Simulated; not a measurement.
Candidate structures of BaF2, relaxed level by level: BaF2 (P6₃/mmc, No. 194, 6 atoms in the cell; start mp-8644; a measured phase of this formula has another space group); BaF2 (Pnma, No. 62, 12 atoms in the cell; start mp-555585; a measured phase of this formula has another space group); fluorite BaF2. Levels: LDA (plane waves, PAW), PBEsol (plane waves, PAW), PBE-D3(BJ) (PAW), r²SCAN+rVV10 (PAW).

Q: Rank the structures in energy at 0 K, level by level.

A: Lowest: LDA, fluorite BaF2; PBEsol, fluorite BaF2; PBE-D3(BJ), fluorite BaF2; r²SCAN+rVV10, fluorite BaF2 (within 10 meV/atom of BaF2 (Pnma, No. 62, 12 atoms in the cell; start mp-555585; a measured phase of this formula has another space group), too close to call). Energies above the lowest of these candidates, meV/atom:

```json
[
 {"structure": "fluorite BaF2", "LDA": "0", "PBEsol": "0", "PBE-D3(BJ)": "0", "r²SCAN+rVV10": "0"},
 {"structure": "BaF2 (Pnma, No. 62, 12 atoms in the cell; start mp-555585; a measured phase of this formula has another space group)", "LDA": "19", "PBEsol": "32", "PBE-D3(BJ)": "27", "r²SCAN+rVV10": "5"},
 {"structure": "BaF2 (P6₃/mmc, No. 194, 6 atoms in the cell; start mp-8644; a measured phase of this formula has another space group)", "LDA": "92", "PBEsol": "117", "PBE-D3(BJ)": "114", "r²SCAN+rVV10": "70"}
]
```

Fluorite BaF2 was built from the CaF2 prototype, and its volume was fitted at each level.

Static-lattice energies; unlike cells have unlike k meshes, which leaves some meV/atom of uncertainty, and other structures than these can lie lower.

Note: the relaxation could not lower the start's symmetry, so the cell can be a saddle point above a distorted one.

A start named mp-… is a Materials Project structure, which need not be a measured phase. Here both are known forms of BaF2 under pressure: Pnma (cotunnite type) and, at higher pressure, P6₃/mmc (Ni2In type).
